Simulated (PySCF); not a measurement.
## Spin-rotation constants: SMILES Cc1cpco1, C4H5OP

Molfile (atoms numbered from 1):
```
C4H5OP
     RDKit          3D

 11 11  0  0  0  0  0  0  0  0999 V2000
   -1.7148   -0.1791    0.0813 C   0  0  0  0  0  0  0  0  0  0  0  0
   -0.2435    0.0174    0.0507 C   0  0  0  0  0  0  0  0  0  0  0  0
    0.5163    1.1389    0.1880 C   0  0  0  0  0  0  0  0  0  0  0  0
    2.2549    0.7713    0.0657 P   0  0  0  0  0  0  0  0  0  0  0  0
    1.8023   -0.8596   -0.1589 C   0  0  0  0  0  0  0  0  0  0  0  0
    0.4825   -1.1041   -0.1441 O   0  0  0  0  0  0  0  0  0  0  0  0
   -2.2223    0.7812    0.2329 H   0  0  0  0  0  0  0  0  0  0  0  0
   -2.0736   -0.6200   -0.8619 H   0  0  0  0  0  0  0  0  0  0  0  0
   -2.0047   -0.8607    0.8963 H   0  0  0  0  0  0  0  0  0  0  0  0
    0.0871    2.1268    0.3511 H   0  0  0  0  0  0  0  0  0  0  0  0
    2.4121   -1.7497   -0.3146 H   0  0  0  0  0  0  0  0  0  0  0  0
  1  2  1  0
  2  3  2  0
  3  4  1  0
  4  5  2  0
  5  6  1  0
  6  2  1  0
  1  7  1  0
  1  8  1  0
  1  9  1  0
  3 10  1  0
  5 11  1  0
M  END
```

Computed with PySCF 2.14.0, GIAO B3LYP/pcSseg-1 magnetisability, rotational g tensor and spin-rotation constants, non-relativistic, gas phase. Geometry: PBE0-D3(BJ)/def2-SVP.

Give the nuclear spin-rotation constants along the inertial axes (H = +C I·J) beside the isotropic shieldings.

Rotational constants 7.3924, 2.4577, 1.8661 GHz. A star marks the isotopologue with that one atom substituted, in its own axes.
| atom | isotope | Caa (kHz) | Cbb (kHz) | Ccc (kHz) | mean (kHz) | σ (ppm) |
| --- | --- | --- | --- | --- | --- | --- |
| P4 | 31P | 17.679 | 5.512 | 2.418 | 8.536 | 160.2 |
| H7 | 1H | -0.664 | 0.046 | -0.203 | -0.274 | 29.1 |
| H8 | 1H | -0.536 | -0.210 | -0.030 | -0.259 | 28.8 |
| H9 | 1H | -0.539 | -0.215 | -0.026 | -0.260 | 28.8 |
| H10 | 1H | -0.714 | 0.262 | -0.212 | -0.222 | 24.8 |
| H11 | 1H | -0.424 | 0.213 | -0.188 | -0.133 | 22.9 |
| C1 | 13C* | 1.008 | 0.389 | 0.289 | 0.562 | 162.0 |
| C2 | 13C* | 3.460 | 1.057 | 0.435 | 1.651 | 13.7 |
| C3 | 13C* | 2.379 | 1.185 | 0.289 | 1.284 | 51.9 |
| C5 | 13C* | 4.131 | 1.080 | 0.429 | 1.880 | -9.4 |
| O6 | 17O* | -3.508 | -1.125 | -0.248 | -1.627 | -38.9 |

For the geometry as given, no vibrational averaging.

How do the rotational constants and the g tensor change when H7, H8, H9, H10, H11 are replaced by deuterium?

Constants 6.2335, 2.1648, 1.6399 GHz; g -0.0665, -0.0314, 0.0140, against -0.0781, -0.0356, 0.0161 before.

Run time: the PySCF run behind this (11 atoms in its input) took 12 s on one thread of Arm Neoverse V1, with a peak memory of 0.63 GiB. The host was shared with other jobs.
